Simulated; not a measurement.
This script drives the Python package of the program (0.2.0).

`ch5n.py`
```python
# -*- coding: utf-8 -*-
import dft as az

ch5n = (
    az.Crystal.molecule()
    .atom("C", (-0.5621, 0.1065, -0.0397))
    .atom("N", (0.8511, -0.1029, -0.3211))
    .atom("H", (-1.1694, -0.6244, -0.6143))
    .atom("H", (-0.8555, 1.133, -0.3453))
    .atom("H", (-0.7629, -0.0238, 1.0462))
    .atom("H", (1.1035, -1.0615, 0.012))
    .atom("H", (1.3954, 0.5731, 0.2622))
)

calc = (
    ch5n.calculation()
    .basis(gaussian="def2-TZVPP")
    .functional("cam_b3lyp")
    .charge(1)
)
found = {}
for unpaired in [1, 3, 5]:
    report = calc.spin("collinear", total=unpaired).run(threads=1).report
    s = unpaired / 2
    found[unpaired] = report["free_energy_ev"]
    print(f"2S+1 = {unpaired + 1}: E = {found[unpaired]:.5f} eV, <S^2> = {abs(report['mean_field']['state']['spin_squared']):.3f} (pure state {s * (s + 1):.2f})")
lowest = min(found, key=found.get)
for unpaired, e in found.items():
    print(f"multiplicity {unpaired + 1}: {(e - found[lowest]):.3f} eV above the lowest")
```

It is started by `python ch5n.py`. Estimate its wall time and peak memory on 1 thread of Arm Neoverse V1, on a shared host.

It took about 23 s, with a peak of 0.33 GiB, for 3 runs of the engine.

```console
$ python ch5n.py
2S+1 = 2: E = -2598.40428 eV, <S^2> = 0.755 (pure state 0.75)
2S+1 = 4: E = -2587.72998 eV, <S^2> = 3.756 (pure state 3.75)
2S+1 = 6: E = -2574.44912 eV, <S^2> = 8.754 (pure state 8.75)
multiplicity 2: 0.000 eV above the lowest
multiplicity 4: 10.674 eV above the lowest
multiplicity 6: 23.955 eV above the lowest
```

In order: multiplicity 2 (+0.00 eV), multiplicity 4 (+10.67 eV) and multiplicity 6 (+23.96 eV), all at the one geometry.

Caveats:
- Total energies depend on the basis set; only differences at equal settings carry meaning.
- The geometry is a force-field or estimated start, not a minimum of this method, and the basis set is short of its limit. All parts are taken at fixed geometry, without zero-point energy.
- The run takes the species as open-shell (spin multiplicity 2), which needn't be its ground state.
